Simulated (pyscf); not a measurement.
Single points on ωB97X-D3(BJ)/def2-SVP structures (PySCF, gas phase).

Task: Estimate the classical barrier height and the reaction energy of Cl–Nb(Cl)(Cl)(Cl)–Cl + H₂O → HCl + HO–Nb(Cl)(Cl)(Cl)–Cl at ωB97M-D3(BJ)/def2-TZVP. The step runs on the singlet surface, breaks Cl–Nb, H–O and forms Cl–H, Nb–O; take the separated reactants as zero.

Result: ΔE‡ = 4.4 kcal/mol, ΔE = -0.8 kcal/mol. Zero-point energy shifts the barrier by -0.9 kcal/mol. It is a four-centre exchange, with an imaginary mode of 742i cm⁻¹. On the reactant side the descent ends in an adduct with a Nb–O contact, 19.4 kcal/mol under the separated species and 23.1 kcal/mol under the saddle at ωB97X-D3(BJ)/def2-TZVP. On the product side the descent ends in an adduct with a Cl–Nb contact (not fully relaxed), 6.8 kcal/mol under the separated species and 8.0 kcal/mol under the saddle at ωB97X-D3(BJ)/def2-TZVP. What is counted as formed (Nb–O) is already present as a longer contact in the reactant adduct; forming that adduct is a step of its own. What is counted as broken (Cl–Nb) persists as a longer contact in the product adduct; parting that adduct is a step of its own. This is the saddle that the search found; another between the same sides may lie lower. Elements past Kr carry the def2 core potentials, without spin-orbit coupling.
